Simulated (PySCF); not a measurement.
Isomers of C4H3Cl, mass 85.992 u with the commonest isotopes. The calculation used PySCF, PBE0-D3(BJ)/def2-SVP geometry optimisation, gas phase. One conformer each, none proved a minimum here; rigid rotors.

Task: Order these by radius of gyration √(Σ m r²/M), smallest first.
A. `C#C/C=C/Cl`
B. `C#CC(=C)Cl`
C. `ClC=C1C=C1`
D. `C=C1C=C1Cl`

Result: B (1.663 Å), D (1.708 Å), C (1.754 Å), A (2.008 Å).

Task: Order these by rotational constant B, largest first.
A. `C1=C(C1=C)Cl`
B. `C1C(=CCl)C=1`
C. `C#CC(=C)Cl`
D. `C#C/C=C/Cl`

Result: C (3083 MHz), A (2430 MHz), B (2138 MHz), D (1503 MHz).

Task: Order these by dipole moment, smallest first.
A. `C#C/C=C/Cl`
B. `C#CC(=C)Cl`
C. `C=C1C=C1Cl`
D. `ClC=C1C=C1`

Result: A (0.80 D), B (1.38 D), C (1.57 D), D (3.48 D).

```
    SMILES  point group  Ia (u·Å²)  Ib (u·Å²)  Ic (u·Å²)      κ  μa (D)  μb (D)  μc (D)
C#C/C=C/Cl           Cs      10.36     336.33     346.69  -1.00    0.73    0.32    0.00
C=C1C=C1Cl           Cs      43.01     207.97     250.98  -0.91    0.66    1.43    0.00
ClC=C1C=C1           Cs      28.28     236.42     264.70  -0.97    3.48    0.13    0.00
C#CC(=C)Cl           Cs      73.74     163.95     237.69  -0.60    1.01    0.94    0.00
```

Cost: 4 timed runs behind this (PBE0-D3(BJ)/def2-SVP geometry optimisation; inputs of 8 atoms) needed 7.5 to 19 s of wall time each, on one thread of Arm Neoverse V2 (where recorded). Some hosts were shared with other jobs, which can slow a run.
